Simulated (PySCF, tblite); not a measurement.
# H4O4, a complex of two parts: NMR shifts, interaction energy, infrared bands, spin-spin couplings and core binding energies, part 3 of 3

tblite 0.8.0 and PySCF 2.14.0. Atoms count from 0, parts from 1. The steps go on from the part before.

## 7. Interaction energy: PBE0-D3(BJ)/def2-TZVPD

Job settings and geometry (Å):

```
{"job": {"kind": "inter", "xc": "PBE0", "basis": "def2-TZVPD", "disp": "d3bj"}, "charge": 0, "multiplicity": 1, "parts": [{"atoms": "0-3", "charge": 0, "multiplicity": 1}, {"atoms": "4-7", "charge": 0, "multiplicity": 1}]}
O      0.327365     0.526974    -0.385516
O     -0.856773    -0.219402    -0.106794
H      0.994280     0.023373     0.098347
H     -1.327245     0.405840     0.476527
O     -0.514042     2.876467     0.928488
O     -1.684349     2.120360     1.239109
H     -0.030713     2.236429     0.372618
H     -2.358992     2.591072     0.732796
```

With the program's defaults for keys left out, this is: PBE0-D3(BJ)/def2-TZVPD interaction energy, counterpoise and uncorrected, gas phase.

Standard output:

```text
part 1, own basis, geometry of the cluster
coarse grid: 3416 points
cycle   1  E = -151.4151287994  dE =  1.029e-01  |g| = 4.784e-01  |ddm| = 1.337e+00
cycle   2  E = -151.4053958030  dE =  9.733e-03  |g| = 5.482e-01  |ddm| = 6.468e-01
cycle   3  E = -151.4582373965  dE = -5.284e-02  |g| = 5.865e-02  |ddm| = 3.383e-01
cycle   4  E = -151.4587903163  dE = -5.529e-04  |g| = 6.487e-03  |ddm| = 2.750e-02
cycle   5  E = -151.4587974753  dE = -7.159e-06  |g| = 9.763e-04  |ddm| = 3.490e-03
final grid: 33160 points
cycle   6  E = -151.4576681194  dE = -2.208e-05  |g| = 3.384e-03  |ddm| = 1.423e-02
cycle   7  E = -151.4576669168  dE =  1.203e-06  |g| = 4.094e-03  |ddm| = 3.438e-03
cycle   8  E = -151.4576696015  dE = -2.685e-06  |g| = 8.876e-04  |ddm| = 2.187e-03
cycle   9  E = -151.4576697147  dE = -1.132e-07  |g| = 3.244e-04  |ddm| = 4.733e-04
cycle  10  E = -151.4576697328  dE = -1.805e-08  |g| = 3.362e-05  |ddm| = 1.619e-04
cycle  11  E = -151.4576697330  dE = -1.849e-10  |g| = 3.192e-06  |ddm| = 1.535e-05
converged SCF energy = -151.4576697330

part 2, own basis, geometry of the cluster
coarse grid: 3416 points
cycle   1  E = -151.4151238133  dE =  1.025e-01  |g| = 4.783e-01  |ddm| = 1.337e+00
cycle   2  E = -151.4053980028  dE =  9.726e-03  |g| = 5.481e-01  |ddm| = 6.465e-01
cycle   3  E = -151.4582190309  dE = -5.282e-02  |g| = 5.863e-02  |ddm| = 3.381e-01
cycle   4  E = -151.4587715965  dE = -5.526e-04  |g| = 6.484e-03  |ddm| = 2.749e-02
cycle   5  E = -151.4587787703  dE = -7.174e-06  |g| = 9.153e-04  |ddm| = 3.483e-03
final grid: 33160 points
cycle   6  E = -151.4576761114  dE = -2.210e-05  |g| = 3.330e-03  |ddm| = 1.428e-02
cycle   7  E = -151.4576751120  dE =  9.994e-07  |g| = 3.895e-03  |ddm| = 3.362e-03
cycle   8  E = -151.4576775474  dE = -2.435e-06  |g| = 8.341e-04  |ddm| = 2.114e-03
cycle   9  E = -151.4576776451  dE = -9.766e-08  |g| = 3.315e-04  |ddm| = 4.519e-04
cycle  10  E = -151.4576776638  dE = -1.874e-08  |g| = 3.380e-05  |ddm| = 1.622e-04
cycle  11  E = -151.4576776640  dE = -1.862e-10  |g| = 3.117e-06  |ddm| = 1.528e-05
converged SCF energy = -151.4576776640

part 1, own basis, relaxed alone
coarse grid: 3416 points
cycle   1  E = -151.4166041845  dE =  1.027e-01  |g| = 4.660e-01  |ddm| = 1.336e+00
cycle   2  E = -151.4115730417  dE =  5.031e-03  |g| = 5.108e-01  |ddm| = 6.101e-01
cycle   3  E = -151.4565176481  dE = -4.494e-02  |g| = 5.591e-02  |ddm| = 3.068e-01
cycle   4  E = -151.4570180310  dE = -5.004e-04  |g| = 6.659e-03  |ddm| = 2.595e-02
cycle   5  E = -151.4570256447  dE = -7.614e-06  |g| = 8.178e-04  |ddm| = 3.334e-03
final grid: 33160 points
cycle   6  E = -151.4557338878  dE = -2.158e-05  |g| = 2.792e-03  |ddm| = 1.179e-02
cycle   7  E = -151.4557337197  dE =  1.681e-07  |g| = 2.676e-03  |ddm| = 2.511e-03
cycle   8  E = -151.4557348903  dE = -1.171e-06  |g| = 3.666e-04  |ddm| = 1.543e-03
cycle   9  E = -151.4557349140  dE = -2.363e-08  |g| = 5.549e-05  |ddm| = 1.862e-04
cycle  10  E = -151.4557349142  dE = -2.701e-10  |g| = 3.528e-05  |ddm| = 3.306e-05
cycle  11  E = -151.4557349144  dE = -2.014e-10  |g| = 6.429e-06  |ddm| = 1.716e-05
converged SCF energy = -151.4557349144

part 2, own basis, relaxed alone: E = -151.4557349144 (as before)

cluster
final grid: 66320 points
cycle   1  E = -302.9280225546  dE = -1.184e-02  |g| = 4.235e-02  |ddm| = 3.779e-01
cycle   2  E = -302.9278406281  dE =  1.819e-04  |g| = 6.392e-02  |ddm| = 6.757e-02
cycle   3  E = -302.9285071239  dE = -6.665e-04  |g| = 1.111e-02  |ddm| = 2.994e-02
cycle   4  E = -302.9285269293  dE = -1.981e-05  |g| = 3.820e-03  |ddm| = 7.753e-03
cycle   5  E = -302.9285295075  dE = -2.578e-06  |g| = 1.430e-03  |ddm| = 3.422e-03
cycle   6  E = -302.9285298806  dE = -3.731e-07  |g| = 1.634e-04  |ddm| = 8.935e-04
cycle   7  E = -302.9285298858  dE = -5.176e-09  |g| = 2.376e-05  |ddm| = 1.114e-04
cycle   8  E = -302.9285298859  dE = -3.450e-11  |g| = 2.519e-05  |ddm| = 3.072e-05
converged SCF energy = -302.9285298859

part 1 in the basis of the cluster
final grid: 66320 points
cycle   1  E = -151.4577891033  dE = -1.238e-04  |g| = 8.397e-04  |ddm| = 1.958e-01
cycle   2  E = -151.4577893856  dE = -2.823e-07  |g| = 1.402e-04  |ddm| = 8.288e-03
cycle   3  E = -151.4577893824  dE =  3.197e-09  |g| = 2.120e-04  |ddm| = 5.354e-04
cycle   4  E = -151.4577893898  dE = -7.393e-09  |g| = 3.268e-05  |ddm| = 1.078e-04
cycle   5  E = -151.4577893900  dE = -1.652e-10  |g| = 1.003e-05  |ddm| = 2.099e-05
converged SCF energy = -151.4577893900

part 2 in the basis of the cluster
final grid: 66320 points
cycle   1  E = -151.4578009546  dE = -1.282e-04  |g| = 8.737e-04  |ddm| = 2.099e-01
cycle   2  E = -151.4578012549  dE = -3.002e-07  |g| = 1.519e-04  |ddm| = 9.247e-03
cycle   3  E = -151.4578012507  dE =  4.179e-09  |g| = 2.339e-04  |ddm| = 6.148e-04
cycle   4  E = -151.4578012597  dE = -9.012e-09  |g| = 3.400e-05  |ddm| = 1.169e-04
cycle   5  E = -151.4578012599  dE = -1.800e-10  |g| = 1.040e-05  |ddm| = 2.185e-05
converged SCF energy = -151.4578012599

Interaction energy (kcal/mol)
  counterpoise       -8.943
  uncorrected        -9.102
  dispersion part    -0.824
  deformation        -2.438
  binding           -11.381

Decomposition of the uncorrected value (kcal/mol)
  electrostatic     -15.484
  Pauli              14.957
  orbital            -7.751
  dispersion         -0.824

Charge of each part in the cluster: 0.000 -0.000
```

It took 6.5 s on 1 thread of AMD EPYC 9R45, shared host; peak memory 0.85 GiB.

Counterpoise interaction energy: -8.94 kcal/mol.

## 8. Harmonic vibrations: PBE0-D3(BJ)/def2-SVPD

Job settings and geometry (Å):

```
{"job": {"kind": "irdft", "xc": "PBE0", "basis": "def2-SVPD", "disp": "d3bj", "grid": 2}, "charge": 0, "multiplicity": 1, "parts": [{"atoms": "0-3", "charge": 0, "multiplicity": 1}, {"atoms": "4-7", "charge": 0, "multiplicity": 1}]}
O      0.327365     0.526974    -0.385516
O     -0.856773    -0.219402    -0.106794
H      0.994280     0.023373     0.098347
H     -1.327245     0.405840     0.476527
O     -0.514042     2.876467     0.928488
O     -1.684349     2.120360     1.239109
H     -0.030713     2.236429     0.372618
H     -2.358992     2.591072     0.732796
```

Level: PBE0-D3(BJ)/def2-SVPD harmonic vibrations by differences of gradients, gas phase.

Standard output:

```text
coarse grid: 6824 points
cycle   1  E = -302.4629014423  dE =  2.240e-01  |g| = 5.664e-01  |ddm| = 2.811e+00
cycle   2  E = -302.4636857904  dE = -7.843e-04  |g| = 5.750e-01  |ddm| = 1.191e+00
cycle   3  E = -302.5249979626  dE = -6.131e-02  |g| = 9.438e-02  |ddm| = 5.645e-01
cycle   4  E = -302.5262397973  dE = -1.242e-03  |g| = 4.319e-02  |ddm| = 8.415e-02
cycle   5  E = -302.5265654144  dE = -3.256e-04  |g| = 7.471e-03  |ddm| = 3.119e-02
cycle   6  E = -302.5265756632  dE = -1.025e-05  |g| = 5.331e-04  |ddm| = 5.765e-03
cycle   7  E = -302.5265757208  dE = -5.759e-08  |g| = 8.550e-05  |ddm| = 5.357e-04
final grid: 66320 points
cycle   8  E = -302.5872071321  dE = -2.831e-05  |g| = 5.058e-03  |ddm| = 4.300e-02
cycle   9  E = -302.5872053808  dE =  1.751e-06  |g| = 5.930e-03  |ddm| = 9.256e-03
cycle  10  E = -302.5872118651  dE = -6.484e-06  |g| = 7.645e-04  |ddm| = 4.854e-03
cycle  11  E = -302.5872119498  dE = -8.470e-08  |g| = 3.405e-04  |ddm| = 6.916e-04
cycle  12  E = -302.5872119712  dE = -2.143e-08  |g| = 3.631e-05  |ddm| = 2.447e-04
cycle  13  E = -302.5872119715  dE = -2.810e-10  |g| = 3.048e-06  |ddm| = 4.502e-05
converged SCF energy = -302.5872119715

mode    cm-1     km/mol
  1      87.8     18.60
  2     180.8      0.06
  3     210.5      0.14
  4     215.8      3.60
  5     278.7    241.38
  6     396.3      1.04
  7     547.0      0.19
  8     714.2    222.88
  9     981.6      2.72
 10     985.6      0.02
 11    1368.5      1.62
 12    1376.1    151.54
 13    1517.0     61.30
 14    1556.9      0.00
 15    3621.6      0.35
 16    3659.4    717.85
 17    3834.3     68.25
 18    3838.4     38.25
```

Run time: 2.1 min. Hardware: 1 thread of AMD EPYC 9R45, shared host; peak memory 0.7 GiB.

The strongest bands and the atoms that carry them:

```csv
cm⁻¹,km/mol,atoms
279,241.4,"H2 32 %, H7 26 %, H3 10 %"
714,222.9,"H3 39 %, H6 37 %"
1376,151.5,"H7 50 %, H2 34 %"
1517,61.3,"H6 42 %, H3 42 %"
3659,717.9,"H6 49 %, H3 44 %"
3834,68.2,H7 92 %
```

Parts 1, 2, relaxed alone, ended on a saddle (imaginary modes), so binding energies, thermal terms and changes on binding that rest on them are not to be used.

## 9. J couplings: B3LYP/pcJ-1

Job settings and geometry (Å):

```
{"job": {"kind": "j", "xc": "B3LYP", "basis": "pcJ-1"}, "charge": 0, "multiplicity": 1, "parts": [{"atoms": "0-3", "charge": 0, "multiplicity": 1}, {"atoms": "4-7", "charge": 0, "multiplicity": 1}]}
O      0.327365     0.526974    -0.385516
O     -0.856773    -0.219402    -0.106794
H      0.994280     0.023373     0.098347
H     -1.327245     0.405840     0.476527
O     -0.514042     2.876467     0.928488
O     -1.684349     2.120360     1.239109
H     -0.030713     2.236429     0.372618
H     -2.358992     2.591072     0.732796
```

With the program's defaults for keys left out, this is: B3LYP/pcJ-1 indirect spin-spin coupling, non-relativistic, gas phase.

Standard output:

```text
coarse grid: 6824 points
cycle   1  E = -302.9700970786  dE =  2.607e-01  |g| = 7.082e-01  |ddm| = 2.037e+00
cycle   2  E = -302.9596743102  dE =  1.042e-02  |g| = 7.748e-01  |ddm| = 8.096e-01
cycle   3  E = -303.0563044112  dE = -9.663e-02  |g| = 8.801e-02  |ddm| = 4.257e-01
cycle   4  E = -303.0571353144  dE = -8.309e-04  |g| = 4.371e-02  |ddm| = 4.991e-02
cycle   5  E = -303.0574188437  dE = -2.835e-04  |g| = 1.224e-02  |ddm| = 2.326e-02
cycle   6  E = -303.0574430570  dE = -2.421e-05  |g| = 5.596e-04  |ddm| = 5.633e-03
cycle   7  E = -303.0574431067  dE = -4.972e-08  |g| = 9.385e-05  |ddm| = 3.645e-04
final grid: 66320 points
cycle   8  E = -303.1224811655  dE = -1.671e-04  |g| = 3.261e-03  |ddm| = 1.104e-02
cycle   9  E = -303.1224812074  dE = -4.190e-08  |g| = 1.897e-03  |ddm| = 1.799e-03
cycle  10  E = -303.1224811947  dE =  1.269e-08  |g| = 1.941e-03  |ddm| = 1.636e-03
cycle  11  E = -303.1224817901  dE = -5.954e-07  |g| = 2.300e-04  |ddm| = 8.504e-04
cycle  12  E = -303.1224817984  dE = -8.245e-09  |g| = 4.000e-05  |ddm| = 1.296e-04
cycle  13  E = -303.1224817986  dE = -2.410e-10  |g| = 7.340e-06  |ddm| = 2.348e-05
converged SCF energy = -303.1224817986

Indirect spin-spin couplings (Hz)
  i      j    bonds     total        FC       PSO       DSO        SD
  0 O    1 O    1     11.896   -32.730    29.215     0.048    15.363
  0 O    2 H    1    -55.040   -50.951    -4.087    -0.253     0.251
  0 O    3 H    2     -4.960    -2.795    -3.318     0.183     0.970
  0 O    4 O   99     -0.469    -0.200    -0.491     0.007     0.215
  0 O    5 O   99      0.154     0.122     0.019     0.002     0.012
  0 O    6 H   99      6.331     6.695     0.982    -0.600    -0.746
  1 O    2 H    2     -7.109    -4.429    -3.972     0.268     1.025
  1 O    3 H    1    -50.628   -50.602    -0.238    -0.292     0.505
  1 O    4 O   99      0.160     0.237    -0.056    -0.013    -0.009
  1 O    5 O   99     -0.511    -0.229    -0.512     0.006     0.223
  1 O    6 H   99     -0.527    -0.373    -0.378    -0.112     0.336
  1 O    7 H   99      0.320     0.228     0.018     0.120    -0.046
  2 H    3 H    3      0.106     0.944     3.185    -3.615    -0.409
  2 H    4 O   99      0.280     0.193     0.002     0.135    -0.051
  2 H    7 H   99     -0.255    -0.000     1.995    -2.244    -0.005
  3 H    4 O   99     -0.519    -0.367    -0.376    -0.111     0.335
  3 H    5 O   99      5.988     6.409     0.938    -0.593    -0.766
  3 H    6 H   99      0.817     0.247    -3.042     3.407     0.206
  3 H    7 H   99      0.205     0.073    -0.384     0.407     0.109
  4 O    5 O    1     12.037   -32.645    29.248     0.048    15.386
  4 O    6 H    1    -50.769   -50.791    -0.192    -0.293     0.507
  4 O    7 H    2     -7.108    -4.439    -3.963     0.265     1.029
  5 O    6 H    2     -4.974    -2.799    -3.328     0.184     0.969
  5 O    7 H    1    -54.536   -50.416    -4.114    -0.252     0.246
  6 H    7 H    3      0.118     0.957     3.174    -3.604    -0.409

== part 1 alone, relaxed ==
coarse grid: 3416 points
cycle   1  E = -151.4718618495  dE =  1.123e-01  |g| = 5.128e-01  |ddm| = 1.441e+00
cycle   2  E = -151.4668468203  dE =  5.015e-03  |g| = 5.637e-01  |ddm| = 5.768e-01
cycle   3  E = -151.5178444342  dE = -5.100e-02  |g| = 5.140e-02  |ddm| = 3.049e-01
cycle   4  E = -151.5182181795  dE = -3.737e-04  |g| = 6.781e-03  |ddm| = 2.553e-02
cycle   5  E = -151.5182255568  dE = -7.377e-06  |g| = 7.166e-04  |ddm| = 3.653e-03
final grid: 33160 points
cycle   6  E = -151.5509373260  dE = -8.197e-05  |g| = 2.199e-03  |ddm| = 5.663e-03
cycle   7  E = -151.5509374375  dE = -1.114e-07  |g| = 9.610e-04  |ddm| = 1.188e-03
cycle   8  E = -151.5509375162  dE = -7.870e-08  |g| = 7.126e-04  |ddm| = 8.418e-04
cycle   9  E = -151.5509375943  dE = -7.819e-08  |g| = 8.692e-05  |ddm| = 3.549e-04
cycle  10  E = -151.5509375953  dE = -9.172e-10  |g| = 4.253e-05  |ddm| = 5.313e-05
cycle  11  E = -151.5509375956  dE = -2.875e-10  |g| = 4.318e-06  |ddm| = 1.902e-05
converged SCF energy = -151.5509375956

Indirect spin-spin couplings (Hz)
  i      j    bonds     total        FC       PSO       DSO        SD
  0 O    1 O    1     39.477   -16.107    36.456     0.037    19.091
  0 O    2 H    1    -54.312   -52.392    -2.299    -0.184     0.563
  0 O    3 H    2    -13.124    -6.300    -7.151     0.248     0.079
  1 O    2 H    2    -13.125    -6.300    -7.151     0.248     0.079
  1 O    3 H    1    -54.311   -52.391    -2.299    -0.184     0.563
  2 H    3 H    3      9.373     7.450     7.603    -6.421     0.742
```

It took 7.3 s on 1 thread of AMD EPYC 9R45, shared host; peak memory 0.74 GiB.

A choice of the couplings up to four bonds, sorted by the number of bonds, with means over like pairs; isotopes 1H, 17O:

```csv
pair,bonds,J (Hz),Fermi contact (Hz)
O0–H2,1,-54.8,-50.7
O1–H3,1,-50.7,-50.7
O0–O1,1,12.0,-32.7
O1–H2,2,-7.1,-4.4
O0–H3,2,-5.0,-2.8
```

Quadrupole couplings from the field gradients of the same density:

```csv
atom,isotope,eQq/h (MHz),η
O4,17O,-19.0,0.81
O1,17O,-19.0,0.81
O0,17O,-16.3,0.99
O5,17O,-16.2,0.99
```

## 10. X-ray photoelectron lines: SCAN, X2C

Job settings and geometry (Å):

```
{"job": {"kind": "xps", "holes": 3}, "charge": 0, "multiplicity": 1, "parts": [{"atoms": "0-3", "charge": 0, "multiplicity": 1}, {"atoms": "4-7", "charge": 0, "multiplicity": 1}]}
O      0.327365     0.526974    -0.385516
O     -0.856773    -0.219402    -0.106794
H      0.994280     0.023373     0.098347
H     -1.327245     0.405840     0.476527
O     -0.514042     2.876467     0.928488
O     -1.684349     2.120360     1.239109
H     -0.030713     2.236429     0.372618
H     -2.358992     2.591072     0.732796
```

Method: delta-SCF UKS SCAN, pcX-2 on the ionised atom, pcseg-1 elsewhere, spin-free X2C.

Standard output:

```text
ground state, core basis on atom 0 (O), 107 functions
  cycle   1  E = -303.10928434  |g| = 6.44e-01
  cycle   2  E = -303.07500372  |g| = 7.87e-01
  cycle   3  E = -303.18296941  |g| = 1.25e-01
  cycle   4  E = -303.18460225  |g| = 7.71e-02
  cycle   5  E = -303.18564145  |g| = 1.02e-02
  cycle   6  E = -303.18565552  |g| = 3.63e-03
  cycle   7  E = -303.18565876  |g| = 1.65e-03
  cycle   8  E = -303.18565786  |g| = 7.58e-04
  cycle   9  E = -303.18565795  |g| = 9.78e-05
  E(ground) = -303.19419788 Eh
hole in O 1s of atom 0
  cycle   1  E = -282.51014105  |g| = 2.21e+00
  cycle   2  E = -280.19801696  |g| = 2.73e+00
  cycle   3  E = -278.57946327  |g| = 2.50e+00
  cycle   4  E = -283.18496121  |g| = 6.18e-01
  cycle   5  E = -281.46189097  |g| = 1.48e+00
  cycle   6  E = -283.28321644  |g| = 2.53e-01
  cycle   7  E = -283.30170474  |g| = 1.16e-01
  cycle   8  E = -283.30594224  |g| = 5.41e-02
  cycle   9  E = -283.30672015  |g| = 3.51e-02
  cycle  10  E = -283.03131733  |g| = 6.23e-01
  cycle  11  E = -283.16821399  |g| = 4.73e-01
  cycle  12  E = -283.20283071  |g| = 4.14e-01
  cycle  13  E = -283.30227212  |g| = 8.93e-02
  cycle  14  E = -283.30762549  |g| = 5.36e-03
  cycle  15  E = -283.29828372  |g| = 1.19e-01
  cycle  16  E = -283.30721204  |g| = 2.54e-02
  cycle  17  E = -283.30763841  |g| = 5.72e-03
  cycle  18  E = -283.30763065  |g| = 6.54e-03
  cycle  19  E = -283.30765048  |g| = 3.46e-03
  cycle  20  E = -283.30764797  |g| = 3.82e-03
  cycle  21  E = -283.30765543  |g| = 1.87e-03
  cycle  22  E = -283.30765798  |g| = 6.46e-04
  cycle  23  E = -283.30765828  |g| = 4.57e-05
  E(ion) = -283.31686230 Eh   <S^2> = 0.8098   hole on atom = 1.000   binding energy = 540.890 eV
ground state, core basis on atom 4 (O), 107 functions
  cycle   1  E = -303.18576515  |g| = 1.06e-01
  cycle   2  E = -303.18457157  |g| = 9.85e-02
  cycle   3  E = -303.18563509  |g| = 6.25e-02
  cycle   4  E = -303.18626395  |g| = 1.98e-02
  cycle   5  E = -303.18633600  |g| = 1.51e-03
  cycle   6  E = -303.18633693  |g| = 7.84e-04
  cycle   7  E = -303.18633713  |g| = 1.34e-04
  E(ground) = -303.19502266 Eh
hole in O 1s of atom 4
  cycle   1  E = -282.52946129  |g| = 2.20e+00
  cycle   2  E = -279.65476328  |g| = 2.93e+00
  cycle   3  E = -278.48261405  |g| = 2.58e+00
  cycle   4  E = -283.16018449  |g| = 6.86e-01
  cycle   5  E = -281.35705089  |g| = 1.55e+00
  cycle   6  E = -283.27246115  |g| = 3.79e-01
  cycle   7  E = -283.31346131  |g| = 1.70e-01
  cycle   8  E = -283.32214634  |g| = 9.30e-02
  cycle   9  E = -283.32544782  |g| = 4.50e-02
  cycle  10  E = -283.25885923  |g| = 3.39e-01
  cycle  11  E = -283.31883440  |g| = 1.13e-01
  cycle  12  E = -283.32692372  |g| = 3.90e-03
  cycle  13  E = -283.32645450  |g| = 2.74e-02
  cycle  14  E = -283.32687334  |g| = 1.07e-02
  cycle  15  E = -283.32694005  |g| = 3.37e-03
  cycle  16  E = -283.32694722  |g| = 9.11e-04
  cycle  17  E = -283.32694793  |g| = 1.68e-04
  E(ion) = -283.33644398 Eh   <S^2> = 0.8293   hole on atom = 1.000   binding energy = 540.379 eV

== part 1 alone, relaxed ==
ground state, core basis on atom 0 (O), 69 functions
  cycle   1  E = -151.56239487  |g| = 5.19e-01
  cycle   2  E = -151.52923190  |g| = 6.87e-01
  cycle   3  E = -151.60728426  |g| = 1.36e-01
  cycle   4  E = -151.60962014  |g| = 6.89e-02
  cycle   5  E = -151.61046636  |g| = 7.40e-03
  cycle   6  E = -151.61047492  |g| = 8.94e-04
  cycle   7  E = -151.61047498  |g| = 1.54e-04
  E(ground) = -151.61253349 Eh
hole in O 1s of atom 0
  cycle   1  E = -130.95691810  |g| = 2.20e+00
  cycle   2  E = -130.30160234  |g| = 2.32e+00
  cycle   3  E = -131.57679269  |g| = 7.10e-01
  cycle   4  E = -131.69195754  |g| = 3.68e-01
  cycle   5  E = -131.74320690  |g| = 5.36e-02
  cycle   6  E = -131.74423221  |g| = 1.21e-02
  cycle   7  E = -131.74430047  |g| = 3.21e-03
  cycle   8  E = -131.74430860  |g| = 1.19e-03
  cycle   9  E = -131.74431055  |g| = 5.25e-04
  cycle  10  E = -131.74431137  |g| = 1.97e-04
  E(ion) = -131.74687601 Eh   <S^2> = 0.7741   hole on atom = 1.000   binding energy = 540.572 eV
```

Wall time 4.7 s (1 thread of AMD EPYC 9R45, shared host); peak memory 0.5 GiB.

The holes in one table. −ε is the ground-state orbital energy:

```csv
hole,stands for,environment,ΔSCF (eV),−ε (eV),⟨S²⟩
O1s on O0,"O0, O5","oxygen bonded to O, H",540.89,518.6,0.810
O1s on O4,"O1, O4","oxygen bonded to O, H",540.38,518.1,0.829
```

Each hole run stands for the others of its class of like atoms.

## 11. Comparing the runs

Energies in kcal/mol, with wall time:

```csv
run,counterpoise,BSSE,electrostatic,Pauli,orbital,dispersion,time
wB97M-D3(BJ)/def2-TZVPD,-8.54,0.16,-15.90,16.01,-7.34,-1.47,14 s
PBE0-D3(BJ)/def2-TZVPD,-8.94,0.16,-15.48,14.96,-7.75,-0.82,6.5 s
```

## 12. Summary of results

The summary covers parts 1 to 3.

| quantity | value |
| --- | --- |
| point group | Ci |
| rotational constants (main isotopes) | 13.50, 3.73, 2.97 GHz |
| shieldings of H, O (PBE0/pcSseg-2, a mean where the table joins atoms) | H3 21.7, H2 25.6, O1 91.1, O0 152.7 ppm |
| interaction energy, CCSD(T) limit estimate | -8.67 kcal/mol |
| MP2/aug-cc-pVQZ | -8.59 kcal/mol |
| T1 diagnostic | 0.0143 |
| interaction energy, counterpoise (wB97M-D3(BJ)/def2-TZVPD) | -8.54 kcal/mol |
| superposition error | 0.16 kcal/mol |
| strongest single infrared mode (PBE0-D3(BJ)/def2-SVPD) | 3659 cm⁻¹ |
| largest coupling of the table (B3LYP/pcJ-1) | $^{1}J$(O,H) O0–H2, -54.8 Hz |
| O1s binding energies, SCAN/pcX-2 | O0 540.89, O4 540.38 eV |
| range of the interaction energy over the runs of this table | -8.94 to -8.54 kcal/mol |

What this shows: A part relaxed alone ended on a saddle, so binding energies and changes on binding are left out. At its xTB geometry the search ends with the contact H3···O5 (hydrogen bond, 1.96 Å); 6 starts can't prove it the lowest minimum. Further contacts there: H6···O0 (hydrogen bond, 1.96 Å). A later relaxation moves these distances. Relaxing lowered the energy by 0.269 eV in 16 steps; the close pair that moved most is O0–H2, from 0.923 to 0.966 Å. At PBE0/pcSseg-2: Shielding is most anisotropic at O1, O4 (span 430 ppm, paramagnetic term -288 ppm). No mode is imaginary at PBE0-D3(BJ)/def2-SVPD; the softest lies at 88 cm⁻¹. The interaction energy runs from -8.94 (PBE0-D3(BJ)/def2-TZVPD) to -8.54 kcal/mol (wB97M-D3(BJ)/def2-TZVPD).
